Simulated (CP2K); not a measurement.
**BN2H7 (SMILES N[BH2-][NH3+]): MNDO**

Aim: the energy difference between two shapes of BN2H7 at MNDO, from 2 runs. 

Program for the calculation: CP2K 2026.2.

2 further runs of the same task are left out: 2 set aside as unsound or not needed.

## (1) Starting point

BN2H7 has 10 atoms, charge 0, and is taken as a singlet. SMILES: `N[BH2-][NH3+]`. The shape is that of a GFN2-xTB optimisation. This is one conformer, not always the lowest.

Bond lengths: N1–B2 1.477 Å, B2–N3 1.755 Å, N1–H4 1.006 Å, N1–H5 1.007 Å, B2–H6 1.191 Å, B2–H7 1.191 Å, N3–H8 1.011 Å, N3–H9 1.012 Å, N3–H10 1.011 Å. Some angles: N1–B2–N3 102.0°, N1–B2–H6 115.7°, N1–B2–H7 115.8°, N3–B2–H6 102.2°, N3–B2–H7 102.2°, B2–N1–H4 117.7°, B2–N1–H5 117.6°, B2–N3–H8 106.8°, B2–N3–H9 111.3°, B2–N3–H10 106.1°.

## (2) A single-point energy at MNDO

molecule.xyz

```xyz
10

N     -1.212610     0.317700    -0.528990
B      0.259990     0.420360    -0.486070
N      0.659760    -0.636760     0.856480
H     -1.626610    -0.128260    -1.330530
H     -1.745120     1.140740    -0.299140
H      0.694940     1.467180    -0.119760
H      0.842120    -0.091620    -1.390460
H      0.343230    -1.563600     0.604120
H      1.653740    -0.629290     1.046120
H      0.130560    -0.296460     1.648210
```

molecule.inp

```
&GLOBAL
    PROJECT molecule
    RUN_TYPE ENERGY
    PRINT_LEVEL MEDIUM
&END GLOBAL

&FORCE_EVAL
    METHOD QUICKSTEP
    &DFT
        # Quickstep
        &QS
            METHOD MNDO
            EPS_DEFAULT 1.0E-10
            &SE
                &COULOMB
                    CUTOFF [angstrom] 50
                    RC_RANGE [angstrom] 0
                &END COULOMB
                &EXCHANGE
                    CUTOFF [angstrom] 50
                    RC_RANGE [angstrom] 0
                &END EXCHANGE
            &END SE
        &END QS
        # no periodic images
        &POISSON
            PERIODIC NONE
            POISSON_SOLVER ANALYTIC
        &END POISSON
        &SCF
            SCF_GUESS ATOMIC
            EPS_SCF 1.0E-07
            MAX_SCF 150
            &DIAGONALIZATION
                ALGORITHM STANDARD
            &END DIAGONALIZATION
            &MIXING
                METHOD DIRECT_P_MIXING
                ALPHA 0.4
            &END MIXING
        &END SCF
        # extra output
        &PRINT
            &MOMENTS
                PERIODIC F
                REFERENCE COM
                MAX_MOMENT 1
            &END MOMENTS
            &MO ON
                ENERGIES T
                OCCUPATION_NUMBERS T
                NDIGITS 6
                &EACH
                    QS_SCF 0
                &END EACH
                ADD_LAST NUMERIC
            &END MO
            &HIRSHFELD OFF
            &END HIRSHFELD
        &END PRINT
    &END DFT
    &SUBSYS
        &CELL
            ABC 11.4 11 11
            PERIODIC NONE
        &END CELL
        &TOPOLOGY
            COORD_FILE_NAME molecule.xyz
            COORD_FILE_FORMAT XYZ
            &CENTER_COORDINATES
            &END CENTER_COORDINATES
        &END TOPOLOGY
    &END SUBSYS
&END FORCE_EVAL
```

Run with:

```sh
OMP_NUM_THREADS=1 cp2k.psmp molecule.inp > molecule.out
```

Standard output:

```text
CP2K| version string:                                       CP2K version 2026.2
[...]
 GLOBAL| Method name                                                        CP2K
[...]
 GLOBAL| Run type                                                         ENERGY
[...]
                             - Atoms:                                         10
[...]
                             - Spherical basis functions:                     19
[...]
 Number of electrons:                                                         20
[...]
     1 P_Mix/Diag. 0.40E+00    0.0     0.83205147       -15.2009189757 -1.52E+01
[...]
    17 DIIS/Diag.  0.11E-06    0.0     0.00000009       -21.5209093144 -8.38E-13
  *** SCF run converged in    17 steps ***
  Core-core repulsion energy [eV]:                           1108.22287121230897
  Core Hamiltonian energy [eV]:                              -915.44665704807926
  Two-electron integral energy [eV]:                        -1556.77987692048441
  Electronic energy [eV]:                                   -1693.83659550832158
  Total energy [eV]:                                         -585.61372429601249
  Atomic reference energy [eV]:                               584.29257392119291
  Heat of formation [kcal/mol]:                               -30.46645382550855
[...]
 SE_DIPOLE| Moment [Debye]         -0.82730570       2.45113106      -3.10979499
 SE_DIPOLE| Derivative [a.u.]       0.00000000       0.00000000       0.00000000
 ENERGY| Total FORCE_EVAL ( QS ) energy [hartree]            -21.520909314390309
[...]
```

Wall time 0.99 s (1 thread of Intel Xeon 6975P-C (Granite Rapids), shared host); peak memory 0.19 GiB.

## (3) The distorted shape

molecule.xyz

```xyz
10

N     -1.138516     0.361601    -0.497403
B      0.198352     0.319135    -0.586644
N      0.821834    -0.762167     0.788729
H     -1.652646    -0.095573    -1.312045
H     -1.731370     1.172755    -0.194025
H      0.745412     1.407402    -0.004052
H      0.786021    -0.090843    -1.353233
H      0.311177    -1.601890     0.547777
H      1.660064    -0.589709     1.088352
H      0.039364    -0.238070     1.804603
```

job.inp

```
&GLOBAL
   PROJECT_NAME job
   RUN_TYPE ENERGY
   PRINT_LEVEL MEDIUM
&END GLOBAL

&FORCE_EVAL
   METHOD QUICKSTEP
   &DFT
      &QS
         METHOD MNDO
         EPS_DEFAULT 1.0E-10
         &SE
            &COULOMB
               CUTOFF [angstrom] 50
               RC_RANGE [angstrom] 0
            &END COULOMB
            &EXCHANGE
               CUTOFF [angstrom] 50
               RC_RANGE [angstrom] 0
            &END EXCHANGE
         &END SE
      &END QS
      &POISSON
         PERIODIC NONE
         POISSON_SOLVER ANALYTIC
      &END POISSON
      &SCF
         SCF_GUESS ATOMIC
         EPS_SCF 1.0E-07
         MAX_SCF 150
         &DIAGONALIZATION
            ALGORITHM STANDARD
         &END DIAGONALIZATION
         &MIXING
            METHOD DIRECT_P_MIXING
            ALPHA 0.4
         &END MIXING
      &END SCF
      &PRINT
         &MOMENTS
            PERIODIC F
            REFERENCE COM
            MAX_MOMENT 1
         &END MOMENTS
         &MO ON
            ENERGIES T
            OCCUPATION_NUMBERS T
            NDIGITS 6
            &EACH
               QS_SCF 0
            &END EACH
            ADD_LAST NUMERIC
         &END MO
         &HIRSHFELD OFF
         &END HIRSHFELD
      &END PRINT
   &END DFT
   &SUBSYS
      &CELL
         ABC 11.4 11 11.2
         PERIODIC NONE
      &END CELL
      &TOPOLOGY
         COORD_FILE_NAME molecule.xyz
         COORD_FILE_FORMAT XYZ
         &CENTER_COORDINATES
         &END CENTER_COORDINATES
      &END TOPOLOGY
   &END SUBSYS
&END FORCE_EVAL
```

Run with:

```sh
OMP_NUM_THREADS=1 cp2k.psmp -i job.inp > job.out 2>&1
```

Standard output:

```text
CP2K| version string:                                       CP2K version 2026.2
[...]
 GLOBAL| Method name                                                        CP2K
[...]
 GLOBAL| Run type                                                         ENERGY
[...]
                             - Atoms:                                         10
[...]
                             - Spherical basis functions:                     19
[...]
 Number of electrons:                                                         20
[...]
     1 P_Mix/Diag. 0.40E+00    0.0     0.78631482       -15.2525086182 -1.53E+01
[...]
    18 DIIS/Diag.  0.46E-07    0.0     0.00000007       -21.3780558401 -7.46E-14
  *** SCF run converged in    18 steps ***
  Core-core repulsion energy [eV]:                           1097.87312970730000
  Core Hamiltonian energy [eV]:                              -913.82884737604979
  Two-electron integral energy [eV]:                        -1531.54153180397452
  Electronic energy [eV]:                                   -1679.59961327803717
  Total energy [eV]:                                         -581.72648357073706
  Atomic reference energy [eV]:                               584.29257392119291
  Heat of formation [kcal/mol]:                                59.17545395612206
[...]
 SE_DIPOLE| Moment [Debye]          0.44261201       2.38220220      -2.45284642
 SE_DIPOLE| Derivative [a.u.]       0.00000000       0.00000000       0.00000000
 ENERGY| Total FORCE_EVAL ( QS ) energy [hartree]            -21.378055840058874
[...]
```

Run time: 1 s. Hardware: 1 thread of Intel Xeon 6975P-C (Granite Rapids), shared host; peak memory 0.18 GiB.

## (4) Outcome

Level: MNDO.

| quantity | value |
| --- | --- |
| first shape: total energy | -21.52091 Eh |
| first shape: dipole moment | 4.05 D |
| first shape: HOMO energy | -9.29 eV |
| first shape: heat of formation | -30.5 kcal/mol |
| distorted shape: total energy | -21.37806 Eh |
| distorted shape: dipole moment | 3.45 D |
| distorted shape: HOMO energy | -9.42 eV |
| distorted shape: heat of formation | 59.2 kcal/mol |
| energy change with the atoms displaced | 3.887 eV |

What this shows: With the atoms displaced the energy rises by 3.89 eV (375 kJ/mol). The first shape isn't relaxed at this level, so the change isn't measured from a minimum.
